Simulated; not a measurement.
Species: C4H9O2 (charge 0, doublet). It need not be the lowest isomer of its formula. SMILES: CO[C](C)OC
Geometry from a B3LYP-D3(BJ)/def2-TZVP optimisation:
```
C
O 1 1.3583
O 1 1.3783 2 111.71
C 3 1.4186 1 116.08 2 166.42
H 4 1.0882 3 106.60 1 -169.77
H 4 1.0936 5 108.94 3 120.58
H 4 1.0938 5 109.60 6 119.44
C 2 1.4259 1 116.43 3 -47.48
H 8 1.0878 2 106.07 1 -172.05
H 8 1.0900 9 109.88 2 120.38
H 8 1.0935 9 109.80 10 120.26
C 1 1.4941 2 112.44 8 176.38
H 12 1.0886 1 109.46 2 -49.02
H 12 1.0893 13 108.38 1 121.75
H 12 1.0997 13 108.28 14 117.12
```
Charge 0, spin multiplicity 2.


Wanted: enthalpy of formation at 298 K (from the atomisation energy, B3LYP-D3(BJ)/def2-TZVP harmonic zero-point and thermal terms from the program, and the atoms' enthalpies of formation in the G2/97 table; no spin-orbit terms, and no core term in the frozen-core levels), in kcal/mol. Cores are frozen in the correlated levels unless marked. Open shells are spin-unrestricted. No spin-orbit coupling. Non-relativistic unless marked X2C. The coupled-cluster limit lacks core correlation, which all-electron functionals hold. CBS marks a two-point X^-3 extrapolation of the correlation energy; Hartree-Fock from the larger set. The bracket is a focal-point correction in the basis named.

| level | program | enthalpy of formation at 298 K (kcal/mol) | minus last row |
|---|---|---|---|
| r2SCAN0/def2-TZVPD | unnamed code | -31.5 | 17.1 |
| B2PLYP-D3(BJ)/def2-TZVPD | unnamed code + dftd3 | -36.3 | 12.3 |
| MP2/6-31G | unnamed code | 167.3 | 215.9 |
| MP2/cc-pVDZ | unnamed code | 39.6 | 88.2 |
| CCSD(T)/STO-3G | unnamed code | -29.4 | 19.2 |
| X2C-CCSD(T)/cc-pVTZ-DK | unnamed code | -12.5 | 36.1 |
| RI-MP2/CBS(cc-pVTZ,cc-pVQZ)+[CCSD(T)-MP2]/cc-pVTZ | unnamed code | -48.6 | 0.0 |
